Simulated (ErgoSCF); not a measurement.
# NO2 (nitrogen dioxide): levels of theory compared

Aim: a comparison of 6 runs (UHF/3-21G, UHF/def2-SVP, UPBE/3-21G, UB3LYP/6-31G*, UCAM-B3LYP/def2-SVP, UPBE/def2-SVP) of NO2 (nitrogen dioxide). 

The calculation is run with ErgoSCF 3.8.

## Step 1: The molecule

NO2 has 3 atoms, charge 0, and is taken as a doublet. As SMILES, `[O]N=O`. The coordinates come from a GFN2-xTB relaxation.

Bond lengths: O1–N2 1.181 Å, N2–O3 1.181 Å. Angles: O1–N2–O3 137.9°.

## Step 2: The energy at UHF/3-21G (run 1)

input.ego reads:

```
set_nthreads("env")
molecule_inline Angstrom
O  0.201690 -1.092400 -0.004860
N  -0.247880 -0.008390 -0.136210
O  0.046180 1.100790 0.141070
EOF
scf.max_number_of_iterations = 120
scf.output_mulliken_pop = 1
basis = "3-21G"
scf.use_diagonalization = 1
spin_polarization = 1
tmpdir = "."
run "HF"
```

The basis set 3-21G is read from a file made from the Basis Set Exchange's data (not shown).

Command:

```bash
$ ergo < input.ego
```

Standard output:

```text
[...]
INSC SCF_general constructor, number of basis functions: 27
[...]
INSC Energy   1 =       -134.43829019643
[...]
INDE E_LUMO =          0.06850522059
[...]
INSC Energy  38 =       -202.84185613806  ( diff      0.000000000980322 )
[...]
RESC CONVERGED after  38 iterations.
RESC FINAL ENERGY:       -202.84185613806
RESC FINAL <S2> =          0.76491214410
[...]
INSC SCF: dipole_moment_x [atomic units] =      -0.19248044
INSC SCF: dipole_moment_y [atomic units] =      -0.00586397
INSC SCF: dipole_moment_z [atomic units] =      -0.10570086
[...]
```

Wall time 2.6 s (1 thread of Arm Neoverse V1, shared host); peak memory 0.26 GiB.

## Step 3: The energy at UHF/def2-SVP (run 2)

input.ego reads:

```
# HF on NO2
set_nthreads(1)
molecule_inline Angstrom
O        0.201690      -1.092400      -0.004860
N       -0.247880      -0.008390      -0.136210
O        0.046180       1.100790       0.141070
EOF
charge = 0
tmpdir = "."
scf.use_diagonalization = 1
scf.output_mulliken_pop = 1
scf.max_number_of_iterations = 120
basis = "def2-SVP"
spin_polarization = 1
run "HF"
```

The basis set def2-SVP is read from a file made from the Basis Set Exchange's data (not shown).

Command:

```bash
$ ergo < input.ego
```

Standard output:

```text
[...]
INSC SCF_general constructor, number of basis functions: 42
[...]
INSC Energy   1 =        -92.86043066065
[...]
INDE E_LUMO =          0.05582266064
[...]
INSC Energy  23 =       -203.86582279609  ( diff     -0.000000000185537 )
[...]
RESC CONVERGED after  23 iterations.
RESC FINAL ENERGY:       -203.86582279609
RESC FINAL <S2> =          0.76666650487
[...]
INSC SCF: dipole_moment_x [atomic units] =      -0.23106675
INSC SCF: dipole_moment_y [atomic units] =      -0.00699328
INSC SCF: dipole_moment_z [atomic units] =      -0.12688571
[...]
```

It took 9 s on 1 thread of Arm Neoverse V1, shared host; peak memory 0.26 GiB.

## Step 4: The energy at UPBE/3-21G (run 3)

run.inp reads:

```
set_nthreads("env")
molecule_inline Angstrom
O      0.201690    -1.092400    -0.004860
N     -0.247880    -0.008390    -0.136210
O      0.046180     1.100790     0.141070
EOF
spin_polarization = 1
XC.radint = 1e-11
scf.output_mulliken_pop = 1
scf.max_number_of_iterations = 120
tmpdir = "."
XC.angint = 41
scf.use_diagonalization = 1
basis = "3-21G"
XC.sparse_mode = 0
run "PBE"
```

The basis set 3-21G is read from a file made from the Basis Set Exchange's data (not shown).

Command:

```bash
$ ergo run.inp
```

Standard output:

```text
[...]
INDF Weighted mixed functional:
[...]
INSC Energy   1 =       -139.48701636278
[...]
INDE E_LUMO =         -0.13320390621
[...]
INSC Energy  39 =       -203.70667153147  ( diff     -0.000000000000568 )
[...]
RESC CONVERGED after  39 iterations.
RESC FINAL ENERGY:       -203.70667153147
RESC FINAL <S2> =          0.75085102056
[...]
INSC SCF: dipole_moment_x [atomic units] =      -0.02006375
INSC SCF: dipole_moment_y [atomic units] =      -0.00023580
INSC SCF: dipole_moment_z [atomic units] =      -0.01097855
[...]
```

It took 5.1 s on 1 thread of Arm Neoverse V1, shared host; peak memory 0.26 GiB.

Runs 4 to 5 aren't shown in full; the table further down has their settings and results.

## Step 5: The energy at UPBE/def2-SVP (run 6)

run.inp reads:

```
set_nthreads("env")
molecule_inline
O    0.38113886  -2.06433682  -0.00918407
N   -0.46842531  -0.01585480  -0.25739960
O    0.08726755   2.08019162   0.26658366
EOF
scf.use_diagonalization = 1
XC.radint = 1e-11
XC.angint = 41
basis = "def2-SVP"
scf.output_mulliken_pop = 1
XC.sparse_mode = 0
spin_polarization = 1
tmpdir = "."
scf.max_number_of_iterations = 120
run "PBE"
```

The basis set def2-SVP is read from a file made from the Basis Set Exchange's data (not shown).

Command:

```bash
$ ergo run.inp
```

Standard output:

```text
[...]
INDF Weighted mixed functional:
[...]
INSC Energy   1 =        -99.94737554095
[...]
INDE E_LUMO =         -0.15327240321
[...]
INSC Energy  44 =       -204.73501930597  ( diff      0.000000000000625 )
[...]
RESC CONVERGED after  44 iterations.
RESC FINAL ENERGY:       -204.73501930597
RESC FINAL <S2> =          0.75120819339
[...]
INSC SCF: dipole_moment_x [atomic units] =      -0.05862200
INSC SCF: dipole_moment_y [atomic units] =      -0.00141095
INSC SCF: dipole_moment_z [atomic units] =      -0.03215288
[...]
```

Run time: 12 s. Hardware: 1 thread of Arm Neoverse V1, shared host; peak memory 0.26 GiB.

## Step 6: Overview of the runs

| run | level | integration grid | radint | angular grid order | energy (Eh) | dipole moment (D) | ⟨S²⟩ | wall time |
| --- | --- | --- | --- | --- | --- | --- | --- | --- |
| 1 | UHF/3-21G | – | – | – | -202.841856 | 0.56 | 0.765 | 2.6 s |
| 2 | UHF/def2-SVP | – | – | – | -203.865823 | 0.67 | 0.767 | 9 s |
| 3 | UPBE/3-21G | Turbo | 1e-11 | 41 | -203.706672 | 0.06 | 0.751 | 5.1 s |
| 4 | UB3LYP/6-31G* (spherical functions) | Turbo | 1e-11 | 41 | -205.066091 | 0.27 | 0.753 | 27 s |
| 5 | UCAM-B3LYP/def2-SVP | Turbo | 1e-11 | 41 | -204.847685 | 0.31 | 0.753 | 9 s |
| 6 | UPBE/def2-SVP | Turbo | 1e-11 | 41 | -204.735019 | 0.17 | 0.751 | 12 s |

## Step 7: Summary of results

```
            quantity          value
 run 6: total energy  -204.73502 Eh
run 6: dipole moment         0.17 D
         run 6: ⟨S²⟩          0.751
```

In words: The dipole moment runs from 0.06 D (UPBE/3-21G) to 0.67 D (UHF/def2-SVP). The two ends differ in method and basis. Totals of different functionals can't be ranked against each other. All runs together took 65 s, the longest 27 s.
